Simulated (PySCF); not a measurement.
C2H6O, charge -1, doublet, at the geometry of the source list (a state made from the parent by changing its charge; the spin is typed, not shown lowest) (in this run its highest filled SCF level lies above zero, so its values depend strongly on the basis, on diffuse functions most of all). Base run: PySCF with B3LYP/STO-3G.

The PySCF input:
```python
from pyscf import gto, scf, dft

mol = gto.M(
    atom='''
C     1.16640000    0.05490000   -0.08030000
O    -0.03540000    0.25290000   -0.77830000
C    -1.17010000   -0.02840000   -0.00110000
H     1.26910000   -0.98730000    0.24800000
H     1.22750000    0.70680000    0.80050000
H     1.97150000    0.29950000   -0.76960000
H    -1.17600000   -1.07450000    0.33100000
H    -2.03540000    0.15660000   -0.63370000
H    -1.21760000    0.61960000    0.88340000
''',
    basis='sto-3g',
    charge=-1,
    spin=1,
    verbose=4,
)

mf = dft.UKS(mol)
mf.xc = 'b3lyp'
mf.kernel()
```

Each row names what was changed in the base input (with any setting that the change needs).

| change | ΔE vs base (µEh) | grid points | electrons on the grid |
|---|---|---|---|
| base | 0.0 | 101168 | 27.00002 |
| grids.radi_method = gauss_chebyshev | 0.3 | 99080 | 27.00002 |
| grids.atom_grid = (150, 974) | 3.3 | 732784 | 27.00000 |
| grids.becke_scheme = stratmann | -0.1 | 101168 | 27.00002 |
| grids.level = 4 | 3.6 | 179728 | 27.00000 |
| grids.level = 7 | 3.3 | 560736 | 27.00000 |
| grids.prune = dft.gen_grid.sg1_prune | -22.9 | 44936 | 27.00013 |
| grids.prune = off | -0.2 | 158552 | 27.00002 |
| grids.radi_method = mura_knowles | 0.1 | 97064 | 27.00002 |
| grids.level = 1 | -30.8 | 30376 | 27.00017 |
| small_rho_cutoff = 0 | 0.0 | 101168 | 27.00002 |

Open shells are given as the SCF converged; they aren't shown to be the lowest states, and a large step between rows can be another state.
